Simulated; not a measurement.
Born–Oppenheimer molecular dynamics of BH$_{4}$NO (7 atoms, charge 0, multiplicity 1). It goes on from the last frame of an earlier run, with new velocities.

These are results of an electronic-structure code, RKS PBE0/def2-SVP, not measurements.

- ensemble: NVT, Langevin thermostat
- time step: 1 fs
- steps asked: 250
- set temperature: 500 K
- friction: 0.05 /fs
- temperature schedule: 62 steps to 500 K, then 188 steps to 1000 K
- seed: 134376

First frame:

```xyz
7
Properties=species:S:1:pos:R:3
B -0.040 -0.210 0.080
H -0.202 -0.353 1.266
O 1.239 -0.195 -0.401
H 1.273 -0.281 -1.369
N -1.210 -0.090 -0.733
H -2.100 0.262 -0.400
H -1.127 0.007 -1.747
```

Question: What does the run give?

Answer: The run went to its last step.

| Item | Value |
| --- | --- |
| steps done | 250 |
| time covered | 250 fs |
| mean temperature over the second half | 716 K |
| spread of the potential energy over the second half | 26.6 meV per atom |
| mean potential energy of the second half above the start | 57.9 meV per atom |

The schedule's set-point averaged 834 K over the second half and the system 716 K. A run of 0.25 ps of so small a system gives no equilibrium averages.

Question: What happens to the structure?

Answer: The same pairs are bonded in the first frame and the last. Pairs count as bonded within 1.25 times the sum of covalent radii (0.12 Å more for H–H). The details hang on the random start.

Question: How do temperature and energy run in time?

Answer: 
```
time (fs)  T (K)  potential energy less start (eV)
        0    429                             0.000
       20    443                             0.095
       40    228                             0.243
       60    443                             0.340
       80    607                             0.239
      100    527                             0.398
      120    849                             0.418
      140    385                             0.254
      160    565                             0.176
      180    678                             0.521
      200   1154                             0.264
      220    882                             0.521
      240    733                             0.332
```

Run time: 5.4 min on 1 thread of Arm Neoverse V1, on a shared host, peak memory 0.1 GiB.
